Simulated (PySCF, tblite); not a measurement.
# C₄H₆O₂: deprotonation, part 3 of 4

tblite 0.8.0 and PySCF 2.14.0. Atoms count from 0.

### 19 Harmonic vibrations (C₄H₅O₂−, [O-]C(O)=C1CC1, multiplicity 1): PBE0-D3(BJ)/ma-def2-SVP

Job settings and geometry (Å):

```
{"job": {"xc": "PBE0", "basis": "ma-def2-SVP", "d3": "d3bj", "grid": 2, "kind": "hessian"}, "charge": -1, "multiplicity": 1}
O      2.022900    -1.255897     0.070424
C      1.351249    -0.228135    -0.161022
O      2.093182     0.946043    -0.359422
C     -0.016042    -0.072428    -0.298677
C     -1.028756     0.898430     0.121873
C     -1.194915    -0.601448     0.384850
H      2.997564     0.619991    -0.270869
H     -1.695840     1.378708    -0.616154
H     -0.863216     1.537502     1.008414
H     -1.130337    -0.929468     1.438382
H     -1.976206    -1.146767    -0.173560
```

The program printed:

```text
coarse grid: 9616 points
cycle   1  E = -305.0693955687  dE =  9.764e-01  |g| = 9.254e-01  |ddm| = 4.832e+00
cycle   2  E = -304.6159309167  dE =  4.535e-01  |g| = 1.709e+00  |ddm| = 6.255e+01
cycle   3  E = -305.2334707048  dE = -6.175e-01  |g| = 3.429e-01  |ddm| = 6.087e+01
cycle   4  E = -305.2577241061  dE = -2.425e-02  |g| = 9.264e-02  |ddm| = 1.170e+00
cycle   5  E = -305.2595068014  dE = -1.783e-03  |g| = 1.326e-02  |ddm| = 2.811e-01
cycle   6  E = -305.2595403712  dE = -3.357e-05  |g| = 6.697e-03  |ddm| = 1.414e-01
cycle   7  E = -305.2595509375  dE = -1.057e-05  |g| = 1.259e-03  |ddm| = 2.146e-02
cycle   8  E = -305.2595513040  dE = -3.665e-07  |g| = 5.377e-04  |ddm| = 2.753e-02
final grid: 94112 points
cycle   9  E = -305.3145031588  dE = -8.780e-06  |g| = 1.119e-02  |ddm| = 7.524e-02
cycle  10  E = -305.3144480040  dE =  5.515e-05  |g| = 1.956e-02  |ddm| = 5.665e-02
cycle  11  E = -305.3145287120  dE = -8.071e-05  |g| = 2.287e-03  |ddm| = 3.809e-02
cycle  12  E = -305.3145298302  dE = -1.118e-06  |g| = 2.988e-04  |ddm| = 5.384e-03
cycle  13  E = -305.3145298452  dE = -1.501e-08  |g| = 1.357e-04  |ddm| = 9.623e-04
cycle  14  E = -305.3145298490  dE = -3.780e-09  |g| = 2.127e-05  |ddm| = 3.134e-04
cycle  15  E = -305.3145298491  dE = -8.151e-11  |g| = 1.156e-05  |ddm| = 1.340e-04
cycle  16  E = -305.3145298491  dE = -3.445e-11  |g| = 9.159e-07  |ddm| = 4.167e-05
converged SCF energy = -305.3145298491

mode    cm-1
  1     140.3
  2     161.6
  3     209.6
  4     473.5
  5     499.3
  6     583.1
  7     720.9
  8     750.0
  9     797.5
 10     926.8
 11     940.7
 12    1032.8
 13    1039.1
 14    1062.6
 15    1072.2
 16    1108.4
 17    1126.4
 18    1258.2
 19    1440.6
 20    1441.9
 21    1545.2
 22    1786.8
 23    3005.3
 24    3008.1
 25    3056.3
 26    3066.2
 27    3843.8
ZPE 215.909  H(298)-E 233.806  G(298)-E 138.633 kJ/mol  S 319.21 J/(mol K)
```

It took 3.9 min on 1 thread of Arm Neoverse V1, shared host; peak memory 2.2 GiB.

Zero-point energy 215.91 kJ/mol (xTB gave 208.40).

### 20 Single point (C₄H₅O₂−, [O-]C(O)=C1CC1, multiplicity 1): wB97X-D3(BJ)/ma-def2-TZVP

Geometry: PBE0-D3(BJ)/ma-def2-SVP.

The job, as its differences from that of step 19:

```diff
@@ -1,2 +1,2 @@
-{"job": {"xc": "PBE0", "basis": "ma-def2-SVP", "d3": "d3bj", "grid": 2, "kind": "hessian"}, "charge": -1, "multiplicity": 1}
+{"job": {"kind": "sp", "xc": "wB97X", "basis": "ma-def2-TZVP", "d3": "d3bj", "grid": 2}, "charge": -1, "multiplicity": 1}
 O      2.022900    -1.255897     0.070424
```

The program printed:

```text
coarse grid: 9616 points
cycle   1  E = -305.8913647798  dE =  1.208e+00  |g| = 9.763e-01  |ddm| = 2.887e+00
cycle   2  E = -305.8561629289  dE =  3.520e-02  |g| = 1.167e+00  |ddm| = 2.392e+01
cycle   3  E = -306.0815285926  dE = -2.254e-01  |g| = 1.383e-01  |ddm| = 1.592e+01
cycle   4  E = -306.0847923045  dE = -3.264e-03  |g| = 6.151e-02  |ddm| = 1.292e+00
cycle   5  E = -306.0855407303  dE = -7.484e-04  |g| = 1.117e-02  |ddm| = 2.386e-01
cycle   6  E = -306.0855800492  dE = -3.932e-05  |g| = 5.507e-03  |ddm| = 8.408e-02
cycle   7  E = -306.0855914581  dE = -1.141e-05  |g| = 1.701e-03  |ddm| = 8.994e-02
cycle   8  E = -306.0855941640  dE = -2.706e-06  |g| = 5.772e-04  |ddm| = 2.641e-02
final grid: 94112 points
cycle   9  E = -306.0783978065  dE = -4.403e-05  |g| = 5.503e-03  |ddm| = 7.301e-02
cycle  10  E = -306.0783969339  dE =  8.726e-07  |g| = 6.049e-03  |ddm| = 1.621e-02
cycle  11  E = -306.0784029091  dE = -5.975e-06  |g| = 5.565e-04  |ddm| = 9.570e-03
cycle  12  E = -306.0784029721  dE = -6.301e-08  |g| = 3.864e-04  |ddm| = 2.488e-03
cycle  13  E = -306.0784030060  dE = -3.387e-08  |g| = 7.882e-05  |ddm| = 2.703e-03
cycle  14  E = -306.0784030102  dE = -4.230e-09  |g| = 3.658e-05  |ddm| = 1.976e-03
converged SCF energy = -306.0784030102
```

Run time: 11 s. Hardware: 1 thread of Arm Neoverse V1, shared host; peak memory 0.99 GiB.

### 21 Single point (C4H5O2−, [O-]C(O)=C1CC1, multiplicity 1): wB97X-D3(BJ)/ma-def2-TZVP in toluene

Geometry: PBE0-D3(BJ)/ma-def2-SVP.

The job, as its differences from that of step 20:

```diff
@@ -1,2 +1,2 @@
-{"job": {"kind": "sp", "xc": "wB97X", "basis": "ma-def2-TZVP", "d3": "d3bj", "grid": 2}, "charge": -1, "multiplicity": 1}
+{"job": {"kind": "sp", "xc": "wB97X", "basis": "ma-def2-TZVP", "d3": "d3bj", "grid": 2, "solvent": "toluene"}, "charge": -1, "multiplicity": 1}
 O      2.022900    -1.255897     0.070424
```

The program printed:

```text
final grid: 94112 points
cycle   1  E = -306.1326453156  dE = -8.573e-04  |g| = 2.124e-02  |ddm| = 3.390e+00
cycle   2  E = -306.1327392136  dE = -9.390e-05  |g| = 1.682e-02  |ddm| = 5.802e-01
cycle   3  E = -306.1327978744  dE = -5.866e-05  |g| = 3.805e-03  |ddm| = 2.257e-01
cycle   4  E = -306.1328035911  dE = -5.717e-06  |g| = 2.227e-03  |ddm| = 1.459e-01
cycle   5  E = -306.1328058384  dE = -2.247e-06  |g| = 5.297e-04  |ddm| = 8.545e-02
cycle   6  E = -306.1328060279  dE = -1.895e-07  |g| = 1.587e-04  |ddm| = 1.907e-02
cycle   7  E = -306.1328060555  dE = -2.758e-08  |g| = 8.095e-05  |ddm| = 2.787e-03
cycle   8  E = -306.1328060591  dE = -3.562e-09  |g| = 1.905e-05  |ddm| = 1.068e-03
converged SCF energy = -306.1328060591
```

Run time: 10 s. Hardware: 1 thread of Arm Neoverse V1, shared host; peak memory 1.3 GiB.

### 22 Single point (C₄H₅O₂−, [O-]C(O)=C1CC1, multiplicity 1): wB97X-D3(BJ)/ma-def2-TZVP in acetonitrile

Geometry: PBE0-D3(BJ)/ma-def2-SVP.

The job, as its differences from that of step 21:

```diff
@@ -1,2 +1,2 @@
-{"job": {"kind": "sp", "xc": "wB97X", "basis": "ma-def2-TZVP", "d3": "d3bj", "grid": 2, "solvent": "toluene"}, "charge": -1, "multiplicity": 1}
+{"job": {"kind": "sp", "xc": "wB97X", "basis": "ma-def2-TZVP", "d3": "d3bj", "grid": 2, "solvent": "acetonitrile"}, "charge": -1, "multiplicity": 1}
 O      2.022900    -1.255897     0.070424
```

The program printed:

```text
final grid: 94112 points
cycle   1  E = -306.1734511192  dE = -3.284e-03  |g| = 3.780e-02  |ddm| = 5.012e+00
cycle   2  E = -306.1738812515  dE = -4.301e-04  |g| = 2.753e-02  |ddm| = 8.827e-01
cycle   3  E = -306.1740538705  dE = -1.726e-04  |g| = 7.853e-03  |ddm| = 2.376e-01
cycle   4  E = -306.1740865260  dE = -3.266e-05  |g| = 4.813e-03  |ddm| = 1.895e-01
cycle   5  E = -306.1740966497  dE = -1.012e-05  |g| = 1.085e-03  |ddm| = 8.366e-02
cycle   6  E = -306.1740974550  dE = -8.053e-07  |g| = 3.329e-04  |ddm| = 1.150e-02
cycle   7  E = -306.1740975755  dE = -1.205e-07  |g| = 1.673e-04  |ddm| = 5.645e-03
cycle   8  E = -306.1740975900  dE = -1.455e-08  |g| = 3.545e-05  |ddm| = 2.004e-03
cycle   9  E = -306.1740975908  dE = -7.351e-10  |g| = 2.139e-05  |ddm| = 5.573e-04
converged SCF energy = -306.1740975908
```

Wall time 11 s (1 thread of Arm Neoverse V1, shared host); peak memory 1.3 GiB.

### 23 Optimising the geometry with GFN2-xTB

This step treats C₄H₅O₂−, `O=C(O)[C@@H]1[CH-]C1`.

Job settings and geometry (Å):

```
{"job": {"kind": "relax", "xc": "GFN2-xTB", "basis": "xTB"}, "charge": -1, "multiplicity": 1}
O      2.038400    -1.010900    -1.115500
C      1.258600    -0.344900    -0.452600
O      1.730300     0.566900     0.442000
C     -0.206400    -0.464800    -0.472600
C     -1.081700     0.734100    -0.243000
C     -1.017700    -0.291700     0.806200
H      2.679400     0.584400     0.366000
H     -0.526700    -1.229900    -1.155700
H     -0.562400     1.683400    -0.084900
H     -0.459000    -0.048400     1.727700
H     -1.861000    -0.968400     0.953200
```

The program printed:

```text
step      E/eV     max force
  0    -526.44576    2.496
  1    -526.56288    1.523
  2    -526.61775    0.624
  3    -526.64554    0.436
  4    -526.65508    0.230
  5    -526.65851    0.141
  6    -526.66148    0.148
  7    -526.66387    0.149
  8    -526.66636    0.126
  9    -526.66811    0.108
 10    -526.66917    0.106
 11    -526.66990    0.091
 12    -526.67073    0.096
 13    -526.67181    0.132
 14    -526.67318    0.155
 15    -526.67498    0.167
 16    -526.67722    0.161
 17    -526.67933    0.134
 18    -526.68060    0.091
 19    -526.68117    0.060
 20    -526.68150    0.056
 21    -526.68183    0.054
 22    -526.68215    0.061
 23    -526.68240    0.048
 24    -526.68258    0.052
 25    -526.68275    0.046
 26    -526.68295    0.053
 27    -526.68317    0.057
 28    -526.68342    0.050
 29    -526.68371    0.048
 30    -526.68398    0.043
 31    -526.68416    0.035
 32    -526.68427    0.029
 33    -526.68436    0.028
 34    -526.68444    0.030
 35    -526.68449    0.016
 36    -526.68452    0.016
 37    -526.68454    0.018
 38    -526.68457    0.017
 39    -526.68460    0.016
 40    -526.68462    0.010
 41    -526.68464    0.008
```

Step by step: (not every step is listed)

| step | energy from step 0 (eV) | largest force (eV/Å) |
| --- | --- | --- |
| 0 | 0.0000 | 2.4955 |
| 1 | -0.1171 | 1.5230 |
| 2 | -0.1720 | 0.6241 |
| 3 | -0.1998 | 0.4355 |
| 4 | -0.2093 | 0.2300 |
| 5 | -0.2128 | 0.1412 |
| 6 | -0.2157 | 0.1480 |
| 7 | -0.2181 | 0.1487 |
| 8 | -0.2206 | 0.1262 |
| 10 | -0.2234 | 0.1063 |
| 12 | -0.2250 | 0.0959 |
| 14 | -0.2274 | 0.1550 |
| 16 | -0.2315 | 0.1615 |
| 18 | -0.2348 | 0.0908 |
| 20 | -0.2357 | 0.0556 |
| 22 | -0.2364 | 0.0614 |
| 24 | -0.2368 | 0.0522 |
| 26 | -0.2372 | 0.0528 |
| 28 | -0.2377 | 0.0497 |
| 30 | -0.2382 | 0.0433 |
| 32 | -0.2385 | 0.0293 |
| 34 | -0.2387 | 0.0297 |
| 36 | -0.2388 | 0.0164 |
| 37 | -0.2388 | 0.0184 |
| 38 | -0.2388 | 0.0175 |
| 39 | -0.2388 | 0.0160 |
| 40 | -0.2389 | 0.0103 |
| 41 | -0.2389 | 0.0082 |

Close pairs (by a distance rule), those that changed most:

| bond | before (Å) | after (Å) | change (Å) |
| --- | --- | --- | --- |
| C3–C4 | 1.502 | 1.558 | +0.056 |
| C1–C3 | 1.470 | 1.424 | -0.047 |
| C1–O2 | 1.362 | 1.390 | +0.029 |
| C4–H8 | 1.094 | 1.117 | +0.023 |
| C4–C5 | 1.469 | 1.485 | +0.016 |
| O0–C1 | 1.221 | 1.237 | +0.016 |
| C3–H7 | 1.075 | 1.089 | +0.014 |
| O2–H6 | 0.952 | 0.966 | +0.014 |

The next job starts from the end point, and lists it.

### 24 Vibrational analysis with GFN2-xTB

Job settings and geometry (Å):

```
{"job": {"kind": "ir", "xc": "GFN2-xTB", "basis": "xTB"}, "charge": -1, "multiplicity": 1}
O      2.016708    -0.805506    -1.257950
C      1.222914    -0.351367    -0.425539
O      1.754347     0.459627     0.571009
C     -0.190313    -0.522168    -0.427554
C     -1.116028     0.728106    -0.334556
C     -1.029922    -0.220791     0.804373
H      2.689603     0.565677     0.351930
H     -0.520246    -1.319333    -1.091706
H     -0.499536     1.632504    -0.113487
H     -0.489676    -0.027262     1.737702
H     -1.846160    -0.929715     0.956482
```

The program printed:

```text
mode    cm-1     km/mol
  1     101.8      3.49
  2     234.5      4.04
  3     244.0     14.85
  4     471.2     20.19
  5     483.0     93.83
  6     541.1     47.70
  7     668.9     67.05
  8     770.8      3.73
  9     800.5     28.65
 10     853.8     35.06
 11     922.2     13.44
 12     959.5     56.85
 13     993.4    187.33
 14    1052.7      7.72
 15    1100.6     31.56
 16    1151.1     65.69
 17    1209.7     24.38
 18    1225.5     27.48
 19    1252.2    117.94
 20    1341.4     47.50
 21    1479.2     48.81
 22    1673.0    837.62
 23    2655.2    443.97
 24    2851.5    191.36
 25    2926.8    200.21
 26    2961.3    171.78
 27    3500.6      8.07
ZPE 205.909  H(298)-E 223.798  G(298)-E 129.183 kJ/mol  S 317.34 J/(mol K)
```

Which atoms move in the most intense modes:

| cm⁻¹ | km/mol | atoms |
| --- | --- | --- |
| 483 | 93.8 | H6 68 % |
| 993 | 187.3 | H7 21 %, H8 17 %, C1 15 %, H10 11 % |
| 1252 | 117.9 | H7 46 %, C1 39 % |
| 1673 | 837.6 | C1 64 %, O0 26 % |
| 2655 | 444.0 | H8 91 % |
| 2852 | 191.4 | H9 84 % |
| 2927 | 200.2 | H10 85 % |
| 2961 | 171.8 | H7 90 % |

### 25 Relaxing the molecule at PBE0-D3(BJ)/ma-def2-SVP

This step treats C₄H₅O₂−, `O=C(O)[C@@H]1[CH-]C1`.

The job, as its differences from that of step 24:

```diff
@@ -1,2 +1,2 @@
-{"job": {"kind": "ir", "xc": "GFN2-xTB", "basis": "xTB"}, "charge": -1, "multiplicity": 1}
+{"job": {"xc": "PBE0", "basis": "ma-def2-SVP", "d3": "d3bj", "grid": 1, "kind": "geom"}, "charge": -1, "multiplicity": 1}
 O      2.016708    -0.805506    -1.257950
```

The program printed:

```text
step   0  E = -305.28258034  max force = 0.032484
step   1  E = -305.28390179  max force = 0.003562
step   2  E = -305.28434042  max force = 0.003273
step   3  E = -305.28438544  max force = 0.003466
step   4  E = -305.28438396  max force = 0.001792
step   5  E = -305.28445033  max force = 0.000527
step   6  E = -305.28445769  max force = 0.000190
optimisation converged
```

Wall time 35 s (1 thread of Arm Neoverse V1, shared host).

Along the way:

| step | energy from step 0 (eV) | largest force component (eV/Å) |
| --- | --- | --- |
| 0 | 0.0000 | 1.6704 |
| 1 | -0.0360 | 0.1832 |
| 2 | -0.0479 | 0.1683 |
| 3 | -0.0491 | 0.1782 |
| 4 | -0.0491 | 0.0921 |
| 5 | -0.0509 | 0.0271 |
| 6 | -0.0511 | 0.0098 |

Close pairs (by a distance rule), those that changed most:

| bond | before (Å) | after (Å) | change (Å) |
| --- | --- | --- | --- |
| C1–C3 | 1.424 | 1.450 | +0.026 |
| C1–O2 | 1.390 | 1.371 | -0.020 |
| C5–H10 | 1.092 | 1.103 | +0.012 |
| C4–H8 | 1.117 | 1.105 | -0.011 |
| C5–H9 | 1.096 | 1.105 | +0.009 |
| C3–H7 | 1.089 | 1.097 | +0.009 |
| O0–C1 | 1.237 | 1.228 | -0.008 |
| C3–C4 | 1.558 | 1.553 | -0.006 |

The next job starts from the end point, and lists it.

| at the end point | value |
| --- | --- |
| point group (found at 0.08 Å tolerance) | C1 |
| rotational constants (GHz, main isotopes) | 7.768, 2.842, 2.440 |

### 26 Harmonic vibrations (C₄H₅O₂−, O=C(O)[C@@H]1[CH-]C1, multiplicity 1): PBE0-D3(BJ)/ma-def2-SVP

Job settings and geometry (Å):

```
{"job": {"xc": "PBE0", "basis": "ma-def2-SVP", "d3": "d3bj", "grid": 2, "kind": "hessian"}, "charge": -1, "multiplicity": 1}
O      2.011809    -1.090457    -1.044664
C      1.220744    -0.400337    -0.406761
O      1.729004     0.659809     0.297740
C     -0.219903    -0.560836    -0.371109
C     -1.208829     0.636370    -0.382847
C     -0.987780    -0.123853     0.870220
H      2.677274     0.610873     0.123927
H     -0.510578    -1.486681    -0.883676
H     -0.618197     1.570121    -0.353181
H     -0.369290     0.244804     1.708332
H     -1.746463    -0.850956     1.206692
```

The program printed:

```text
coarse grid: 9616 points
cycle   1  E = -305.0283476360  dE =  9.676e-01  |g| = 9.440e-01  |ddm| = 4.359e+00
cycle   2  E = -304.6743003774  dE =  3.540e-01  |g| = 1.591e+00  |ddm| = 1.015e+02
cycle   3  E = -305.2196623943  dE = -5.454e-01  |g| = 2.078e-01  |ddm| = 9.797e+01
cycle   4  E = -305.2272824274  dE = -7.620e-03  |g| = 8.134e-02  |ddm| = 5.312e-01
cycle   5  E = -305.2283994754  dE = -1.117e-03  |g| = 2.429e-02  |ddm| = 6.423e-01
cycle   6  E = -305.2285379570  dE = -1.385e-04  |g| = 7.880e-03  |ddm| = 3.416e-01
cycle   7  E = -305.2285533526  dE = -1.540e-05  |g| = 1.860e-03  |ddm| = 8.045e-02
cycle   8  E = -305.2285543628  dE = -1.010e-06  |g| = 6.174e-04  |ddm| = 5.508e-02
final grid: 94112 points
cycle   9  E = -305.2844550737  dE = -7.803e-06  |g| = 1.175e-02  |ddm| = 1.132e-01
cycle  10  E = -305.2843875525  dE =  6.752e-05  |g| = 2.109e-02  |ddm| = 1.497e-01
cycle  11  E = -305.2844844921  dE = -9.694e-05  |g| = 2.229e-03  |ddm| = 7.763e-02
cycle  12  E = -305.2844854992  dE = -1.007e-06  |g| = 2.187e-04  |ddm| = 4.435e-03
cycle  13  E = -305.2844855069  dE = -7.705e-09  |g| = 1.254e-04  |ddm| = 2.794e-03
cycle  14  E = -305.2844855105  dE = -3.617e-09  |g| = 2.954e-05  |ddm| = 1.068e-03
cycle  15  E = -305.2844855107  dE = -1.909e-10  |g| = 1.526e-05  |ddm| = 8.235e-04
cycle  16  E = -305.2844855108  dE = -6.287e-11  |g| = 1.861e-06  |ddm| = 1.695e-04
converged SCF energy = -305.2844855108

mode    cm-1
  1      90.4
  2     258.2
  3     262.2
  4     483.3
  5     495.8
  6     594.8
  7     750.4
  8     766.9
  9     799.8
 10     866.1
 11     919.2
 12     938.4
 13    1020.8
 14    1049.5
 15    1079.7
 16    1170.1
 17    1207.4
 18    1222.2
 19    1321.7
 20    1387.5
 21    1460.4
 22    1753.7
 23    3010.2
 24    3045.2
 25    3072.7
 26    3119.8
 27    3849.8
ZPE 215.306  H(298)-E 232.865  G(298)-E 138.842 kJ/mol  S 315.35 J/(mol K)
```

Run time: 3.8 min. Hardware: 1 thread of Arm Neoverse V1, shared host; peak memory 2.2 GiB.

Zero-point energy 215.31 kJ/mol (xTB gave 205.91).

### 27 Single point (C₄H₅O₂−, O=C(O)[C@@H]1[CH-]C1, multiplicity 1): wB97X-D3(BJ)/ma-def2-TZVP

Geometry: PBE0-D3(BJ)/ma-def2-SVP.

The job, as its differences from that of step 26:

```diff
@@ -1,2 +1,2 @@
-{"job": {"xc": "PBE0", "basis": "ma-def2-SVP", "d3": "d3bj", "grid": 2, "kind": "hessian"}, "charge": -1, "multiplicity": 1}
+{"job": {"kind": "sp", "xc": "wB97X", "basis": "ma-def2-TZVP", "d3": "d3bj", "grid": 2}, "charge": -1, "multiplicity": 1}
 O      2.011809    -1.090457    -1.044664
```

The program printed:

```text
coarse grid: 9616 points
cycle   1  E = -305.8542484316  dE =  1.189e+00  |g| = 9.984e-01  |ddm| = 2.687e+00
cycle   2  E = -305.8199122778  dE =  3.434e-02  |g| = 1.190e+00  |ddm| = 3.529e+00
cycle   3  E = -306.0567135981  dE = -2.368e-01  |g| = 1.232e-01  |ddm| = 2.089e+00
cycle   4  E = -306.0592433731  dE = -2.530e-03  |g| = 6.414e-02  |ddm| = 2.948e-01
cycle   5  E = -306.0600987613  dE = -8.554e-04  |g| = 1.266e-02  |ddm| = 1.352e-01
cycle   6  E = -306.0601854432  dE = -8.668e-05  |g| = 5.721e-03  |ddm| = 1.210e-01
cycle   7  E = -306.0602099496  dE = -2.451e-05  |g| = 2.172e-03  |ddm| = 9.568e-02
cycle   8  E = -306.0602174094  dE = -7.460e-06  |g| = 9.280e-04  |ddm| = 9.489e-02
final grid: 94112 points
cycle   9  E = -306.0531542670  dE = -4.670e-05  |g| = 4.918e-03  |ddm| = 5.615e-02
cycle  10  E = -306.0531539451  dE =  3.218e-07  |g| = 5.365e-03  |ddm| = 1.436e-02
cycle  11  E = -306.0531586940  dE = -4.749e-06  |g| = 5.800e-04  |ddm| = 7.409e-03
cycle  12  E = -306.0531587942  dE = -1.002e-07  |g| = 4.108e-04  |ddm| = 7.063e-03
cycle  13  E = -306.0531588443  dE = -5.014e-08  |g| = 8.822e-05  |ddm| = 4.039e-03
cycle  14  E = -306.0531588571  dE = -1.282e-08  |g| = 4.576e-05  |ddm| = 4.251e-03
cycle  15  E = -306.0531588595  dE = -2.306e-09  |g| = 1.337e-05  |ddm| = 1.898e-03
converged SCF energy = -306.0531588595
```

Wall time 13 s (1 thread of Arm Neoverse V1, shared host); peak memory 0.97 GiB.

(Part 3 of 4 ends here.)
